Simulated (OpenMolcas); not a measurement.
# A workflow on BNH2 (SMILES B[N]), part 2 of 2

OpenMolcas 26.06.

## Step 5: A single-point energy at SC-NEVPT2(2,2)/STO-3G (run 4)

Contents of input.xyz:

```xyz
4

B     -0.035750     0.006580    -0.023930
N      1.041780    -0.191660     0.697680
H     -1.056920    -0.473990     0.334600
H      0.050890     0.659060    -1.008340
```

Contents of step4.inp:

```
&GATEWAY
BasLib=$CurrDir
Coord=input.xyz
Basis=STO-3G
Group=NoSym
&SEWARD
&RASSCF
FileOrb=$CurrDir/step2.RasOrb
Spin=3
Nactel=2 0 0
Inactive=6
Ras2=2
OrbListing=Nothing
OrbAppear=Compact
&CASPT2
SC-NEVPT2
Frozen=2
```

The basis set STO-3G is read from a file made from the Basis Set Exchange's data (not shown).

Command:

```
export MOLCAS_MEM=1860
pymolcas step4.inp > step4.log
```

Log:

```text
--- Start Module: gateway ---

                                              &GATEWAY

                       available to each process: 1.9 GB of memory, 1 thread

 Basis Set     1 Label: B.STO-3G
 Basis set is read from library:.
 basistype.tbl is not found

 Basis Set     2 Label: N.STO-3G
 Basis set is read from library:.
 basistype.tbl is not found

 Basis Set     3 Label: H.STO-3G
 Basis set is read from library:.
 basistype.tbl is not found

++    Symmetry information:
      ---------------------

                    Character Table for C1

                             E
                    a        1  x, y, xy, Rz, z, xz, Ry, yz, Rx, I
--

++    Basis set information:
      ----------------------

      Basis set label: B.STO-3G.........

      Electronic valence basis set:
      ------------------
      Associated Effective Charge   5.000000 au
      Associated Actual Charge      5.000000 au
      Nuclear Model: Point charge

      Shell  nPrim  nBasis  Cartesian Spherical Contaminant
         s       6       2        X
         p       3       1        X

      Basis set label: N.STO-3G.........

      Electronic valence basis set:
      ------------------
      Associated Effective Charge   7.000000 au
      Associated Actual Charge      7.000000 au
      Nuclear Model: Point charge

      Shell  nPrim  nBasis  Cartesian Spherical Contaminant
         s       6       2        X
         p       3       1        X

      Basis set label: H.STO-3G.........

      Electronic valence basis set:
      ------------------
      Associated Effective Charge   1.000000 au
      Associated Actual Charge      1.000000 au
      Nuclear Model: Point charge

      Shell  nPrim  nBasis  Cartesian Spherical Contaminant
         s       3       1        X
--

++    Molecular structure info:
      -------------------------

                    ************************************************
                    **** Cartesian Coordinates / bohr, angstrom ****
                    ************************************************

     Center  Label                x              y              z                     x              y              z
        1      B1              -0.067558       0.012434      -0.045221             -0.035750       0.006580      -0.023930
        2      N2               1.968679      -0.362185       1.318424              1.041780      -0.191660       0.697680
        3      H3              -1.997289      -0.895711       0.632302             -1.056920      -0.473990       0.334600
        4      H4               0.096168       1.245443      -1.905486              0.050890       0.659060      -1.008340

                    ***************************************
                    *    InterNuclear Distances / bohr    *
                    ***************************************

               1 B1            2 N2            3 H3            4 H4
    1 B1       0.000000
    2 N2       2.479138        0.000000
    3 H3       2.237774        4.060088        0.000000
    4 H4       2.237790        4.060094        3.925236        0.000000

                    *******************************************
                    *    InterNuclear Distances / angstrom    *
                    *******************************************

               1 B1            2 N2            3 H3            4 H4
    1 B1       0.000000
    2 N2       1.311904        0.000000
    3 H3       1.184179        2.148506        0.000000
    4 H4       1.184187        2.148509        2.077145        0.000000

                    **************************************
                    *    Valence Bond Angles / degree    *
                    **************************************
                          Atom centers                 Phi
                      2 N2       1 B1       3 H3       118.71
                      2 N2       1 B1       4 H4       118.71
                      3 H3       1 B1       4 H4       122.57
--

            Nuclear Potential Energy             22.28947900 au

--- Stop Module: gateway /rc=_RC_ALL_IS_WELL_ ---

--- Start Module: seward ---

                                              &SEWARD

                       available to each process: 1.9 GB of memory, 1 thread

               SEWARD will generate:
                  Multipole Moment integrals up to order  2
                  Kinetic Energy integrals
                  Nuclear Attraction integrals (point charge)
                  One-Electron Hamiltonian integrals
                  Velocity integrals
                  Orbital angular momentum around (  0.9216  -0.1695   0.6172 )
                  Velocity quadrupole around (  0.9216  -0.1695   0.6172 )
                  Two-Electron Repulsion integrals

                   Integrals are discarded if absolute value <: 1.00E-14
                   Integral cutoff threshold is set to       <: 1.00E-16

            Nuclear Potential Energy             22.28947900 au

      Basis set specifications :
      Symmetry species         a
      Basis functions           12

--- Stop Module: seward /rc=_RC_ALL_IS_WELL_ ---

--- Start Module: rasscf ---

                                              &RASSCF

                       available to each process: 1.9 GB of memory, 1 thread

      Header of the ONEINT file:
      --------------------------

      OrdInt status: non-squared

      Cartesian coordinates in angstrom:
      -----------------------------------------------------
      No.  Label        X            Y            Z
      -----------------------------------------------------
       1   B1        -0.03575000   0.00658000  -0.02393000
       2   N2         1.04178000  -0.19166000   0.69768000
       3   H3        -1.05692000  -0.47399000   0.33460000
       4   H4         0.05089000   0.65906000  -1.00834000
      -----------------------------------------------------
      Nuclear repulsion energy =   22.28947900

++    Wave function specifications:
      -----------------------------

      Number of closed shell electrons          12
      Number of electrons in active shells       2
      Max number of holes in RAS1 space          0
      Max nr of electrons in RAS3 space          0
      Number of inactive orbitals                6
      Number of active orbitals                  2
      Number of secondary orbitals               4
      Spin quantum number                      1.0
      State symmetry                             1
--

++    Orbital specifications:
      -----------------------

      Symmetry species                           1
                                                 a
      Frozen orbitals                            0
      Inactive orbitals                          6
      Active orbitals                            2
      RAS1 orbitals                              0
      RAS2 orbitals                              2
      RAS3 orbitals                              0
      Secondary orbitals                         4
      Deleted orbitals                           0
      Number of basis functions                 12
--

++    CI expansion specifications:
      ----------------------------

      Number of CSFs                             1
      Number of determinants                     1
      Number of root(s) required                 1
      Root chosen for geometry opt.              1
      CI root used                               1

      highest root included in the CI            1
      max. size of the explicit Hamiltonian      1
--

++    Optimization specifications:
      ----------------------------

      RASSCF algorithm: Conventional
      Maximum number of macro iterations       200
      Maximum number of SX iterations          100
      Threshold for RASSCF energy            1.000E-08
      Threshold for max MO rotation          1.000E-01
      Threshold for max BLB element          1.000E-04
      Level shift parameter                  5.000E-01
      Make Quasi-Newton update
--

      The MO-coefficients are taken from the file:
      step2.RasOrb
      Title: RASSCF average (pseudo-natural) orbitals

      Total molecular charge    0.00

      ************************************************************************************************************************
      *                                            Wave function control section                                             *
      ************************************************************************************************************************

                                         RASSCF iterations: Energy and convergence statistics
                                         ----------------------------------------------------

          iter iter root      energy       change     param      element    value   shift minimum  type update hh:mm:ss
 Nr of preliminary CI iterations:   1
        1   1    3    1   -79.18422977    0.00E+00  -3.78E-05    6  12 1 -3.64E-05   0.22   0.00    SX    NO    0:00:00
        2   1    3    1   -79.18422977   -4.06E-09  -3.03E-05    6  12 1 -1.80E-05   0.22   0.00    SX    NO    0:00:00
        3   1    3    1   -79.18422977   -1.84E-09  -2.42E-05    6   8 1 -1.41E-05   0.22   0.00    SX    NO    0:00:00
        4   1    3    1   -79.18422978   -1.12E-09  -1.94E-05    6   8 1 -1.13E-05   0.22   0.00    SX    NO    0:00:00
      Convergence after  4 iterations
        5   1    3    1   -79.18422978   -7.73E-10  -1.94E-05    6   8 1 -9.00E-06   0.22   0.00    SX    NO    0:00:00

      ************************************************************************************************************************
                                                      Wave function printout:
                       occupation of active orbitals, and spin coupling of open shells (u,d: Spin up or down)
      ************************************************************************************************************************

      Note: transformation to natural orbitals
      has been made, which may change the order of the CSFs.

      printout of CI-coefficients larger than  0.05 for root  1
      energy=     -79.184230
      conf/sym  11     Coeff  Weight
             1  uu   1.00000 1.00000

      Natural orbitals and occupation numbers for root  1
      sym 1:   1.000000   1.000000

      ************************************************************************************************************************
      *                                                    Final results                                                     *
      ************************************************************************************************************************

++    Final optimization conditions:
      ------------------------------

      Average CI energy                             -79.18422978
      RASSCF energy for state  1                    -79.18422978
      Super-CI energy                                -0.00000000
      RASSCF energy change                           -0.00000000
      Max change in MO coefficients              -2.016E-05
      Max non-diagonal density matrix element    -1.937E-05
      Maximum BLB matrix element                 -8.997E-06
      (orbital pair   6,   8 in symmetry   1)
      Norm of electronic gradient            1.343E-05
--

      Final state energy(ies):
      ------------------------

::    RASSCF root number  1 Total energy:    -79.18422978
      Von Neumann Entropy (Root   1) =  1.00000

      Mulliken population analysis for root number:  1
      -----------------------------------------------

++    Molecular charges:
      ------------------

      Mulliken charges per centre
      ---------------------------

                B1      N2      H3      H4
      Total    4.7318  7.1733  1.0475  1.0474

      N-E      0.2682 -0.1733 -0.0475 -0.0474

      Total electronic charge=   14.000000

      Total            charge=   -0.000000
--

      Expectation values of various properties for root number:  1
      -----------------------------------------------------------

++    Molecular properties:
      ---------------------

      Charge (e):
                      =   -0.0000
      Dipole Moment (debye):
      Origin of the operator (angstrom)=    0.4877   -0.0897    0.3266
                   X= -6.9071E-01               Y=  1.2731E-01               Z= -4.6221E-01           Total=  8.4079E-01
      Quadrupole Moment (debye*angstrom):
      Origin of the operator (angstrom)=    0.4877   -0.0897    0.3266
                  XX= -1.3225E+01              XY= -2.4434E-02              XZ= -1.2131E+00              YY= -1.0590E+01
                  YZ=  9.8262E-01              ZZ= -1.1950E+01
      In traceless form (debye*angstrom)
                  XX= -1.9544E+00              XY= -3.6650E-02              XZ= -1.8197E+00              YY=  1.9973E+00
                  YZ=  1.4739E+00              ZZ= -4.2853E-02
--

      Mulliken spin population analysis for root number:  1
      ---------------------------------------------------

++    Molecular charges:
      ------------------

      Mulliken spin population per centre
      ---------------------------

                B1      N2      H3      H4
      Total    0.1725  1.7640  0.0318  0.0318

      Total electronic spin=    2.000000
--

      Average orbitals are written to the RASORB file
      Natural orbitals for root   1 are written to the RASORB.1 file
      Spin density orbitals for root   1 are written to the SPDORB.1 file

--- Stop Module: rasscf /rc=_RC_ALL_IS_WELL_ ---

--- Start Module: caspt2 ---

                                              &CASPT2

                       available to each process: 1.9 GB of memory, 1 thread

 ###############################################################################
 ###    WARNING: User changed nr of frozen orbitals.                         ###
 ###############################################################################

++    Wave function specifications:
      -----------------------------

      Number of closed shell electrons           8
      Number of electrons in active shells       2
      Max number of holes in RAS1 space          0
      Max number of electrons in RAS3 space      0
      Number of inactive orbitals                4
      Number of active orbitals                  2
      Number of secondary orbitals               4
      Spin quantum number                      1.0
      State symmetry                             1
      Number of CSFs                             1
      Number of CASSCF root(s) available         1
      NEVPT2 state passed to geometry opt.       1
      A file JOBMIX will be created
      This is a high spin open shell RHF reference function
--

++    Orbital specifications:
      -----------------------

      Symmetry species                           1
                                                 a
      Frozen orbitals                            2
      Inactive orbitals                          4
      Active orbitals                            2
      Secondary orbitals                         4
      Deleted orbitals                           0
      Number of basis functions                 12
--

++    NEVPT2 specifications:
      ----------------------

      Type of calculation                        SS-NEVPT2
      Internal contraction for energies          partially and strongly contracted
                                                 (PC-NEVPT2 and SC-NEVPT2)
      Denominator threshold for SC-NEVPT2        1.00E-09
      Fock operator                              state-specific
      0th-order Hamiltonian                      DYALL
      IPEA shift                                 0.00
      Real shift                                 0.00
      Imaginary shift                            0.00
      The input orbitals will be transformed to quasi-canonical
--

--------------------------------------------------------------------------------
 Estimated memory requirements:
  POLY3 :                   250042
  RHS:                      250492
  SIGMA :                   250512
  PRPCTL:                        0
 Available workspace:    232492007

++ NEVPT2 computation for group   1

********************************************************************************
 Multi-State initialization phase begins for group   1
--------------------------------------------------------------------------------
********************************************************************************
 Compute H0 matrices for state    1
--------------------------------------------------------------------------------
--------------------------------------------------------------------------------
 H0 matrices have been computed.

********************************************************************************
  NEVPT2 EQUATION SOLUTION
--------------------------------------------------------------------------------
 ###############################################################################
 ###    Location: AixRd                                                      ###
 ###    File: LUCIEX                                                         ###
 ###    Premature abort while reading buffer from disk                       ###
 ###    End of file reached                                                  ###
 ###############################################################################

--- Stop Module: caspt2 /rc=-6 ---

.########################.
.# Non-zero return code #.
.########################.

    Timing: Wall=1.47 User=1.12 System=0.34
```

Wall time 1.7 s (1 thread of Arm Neoverse V1, shared host); peak memory 0.37 GiB.

The run ended with an error.

## Step 6: A single-point energy at MRCI(2,2)/STO-3G (run 5)

input.xyz is that of step 5.

Contents of step5.inp:

```
* BH2N MRCI

&GATEWAY
  BasLib=$CurrDir
  Coord=input.xyz
  Basis=STO-3G
  Group=NoSym

&SEWARD

&RASSCF
  FileOrb=$CurrDir/step2.RasOrb
  Spin=3
  Nactel=2 0 0
  Inactive=6
  Ras2=2
  OrbListing=Nothing
  OrbAppear=Compact

&MOTRA
  LumOrb
  Frozen=2

&GUGA
  Electrons=10
  Spin=3
  Inactive=4
  Active=2
  CIAll=1

&MRCI
  SDCI
```

The basis set STO-3G is read from a file made from the Basis Set Exchange's data (not shown).

Command:

```
export MOLCAS_MEM=1860
pymolcas step5.inp > step5.log
```

Log (excerpt; [...] marks lines left out):

```text
--- Start Module: gateway ---
[...]
--- Stop Module: gateway /rc=_RC_ALL_IS_WELL_ ---
[...]
      Basis functions           12
[...]
      Number of active orbitals                  2
[...]
      Spin quantum number                      1.0
[...]
      Active orbitals                            2
[...]
      Number of CSFs                             1
[...]
      Number of root(s) required                 1
[...]
      Convergence after  4 iterations
[...]
      printout of CI-coefficients larger than  0.05 for root  1
      energy=     -79.184230
      conf/sym  11     Coeff  Weight
             1  uu   1.00000 1.00000
      Natural orbitals and occupation numbers for root  1
      sym 1:   1.000000   1.000000
      ************************************************************************************************************************
      *                                                    Final results                                                     *
[...]
::    RASSCF root number  1 Total energy:    -79.18422978
[...]
      Dipole Moment (debye):
      Origin of the operator (angstrom)=    0.4877   -0.0897    0.3266
                   X= -6.9071E-01               Y=  1.2731E-01               Z= -4.6221E-01           Total=  8.4079E-01
      Quadrupole Moment (debye*angstrom):
[...]
      *** WARNING: Default frozen orbitals is overwritten by user input.
      *** Default values:   2
[...]
--- Start Module: guga ---
[...]
--- Stop Module: guga /rc=_RC_ALL_IS_WELL_ ---
--- Start Module: mrci ---
[...]
       (But an ACPF correction will be computed)
       USE THE DEFAULT ACPF G-VALUE GFAC=  0.20000000000000001
[...]
                      CI ENERGY:   -79.25167715
[...]
                ACPF CORRECTION:    -0.00247748
[...]
      Total electronic charge=   14.000000
      Total            charge=   -0.000000
[...]
     ACPF CORRECTION:     -0.00247748
[...]
  CI State   1     Total energy:    -79.25167715     QDav:     -0.00312555     QACPF:     -0.00247748
[...]
--- Stop Module: mrci /rc=_RC_ALL_IS_WELL_ ---
[...]
```

It took 1.8 s on 1 thread of Arm Neoverse V1, shared host; peak memory 0.37 GiB.

## Step 7: What came out

The summary covers parts 1 to 2.

| quantity | value |
| --- | --- |
| run 1, UHF/STO-3G: total energy | -79.18718 Eh |
| run 1, UHF/STO-3G: dipole moment | 0.88 D |
| run 1, UHF/STO-3G: HOMO energy (highest over α and β) | -10.41 eV |
| run 1, UHF/STO-3G: LUMO energy (lowest over α and β) | 3.13 eV |
| run 1, UHF/STO-3G: ⟨S²⟩ | 2.006 |
| run 2, CASSCF(2,2)/STO-3G: total energy | -79.18423 Eh |
| run 2, CASSCF(2,2)/STO-3G: dipole moment (CASSCF density) | 0.84 D |
| run 3, CASPT2(2,2)/STO-3G: total energy | -79.23372 Eh |
| run 3, CASPT2(2,2)/STO-3G: dipole moment (CASSCF density) | 0.84 D |
| run 5, MRCI(2,2)/STO-3G: total energy | -79.25168 Eh |
| run 5, MRCI(2,2)/STO-3G: dipole moment (CASSCF density) | 0.84 D |
| run 4, SC-NEVPT2(2,2)/STO-3G | no result (crashed) |

**Reading.** Mulliken charges (run 3, CASPT2(2,2)/STO-3G) of the CASSCF density run from -0.17 on N2 to +0.27 on B1. Mulliken charges (run 5, MRCI(2,2)/STO-3G) of the CASSCF density run from -0.17 on N2 to +0.27 on B1; they depend strongly on the basis. 1 of the 5 runs did not end normally.
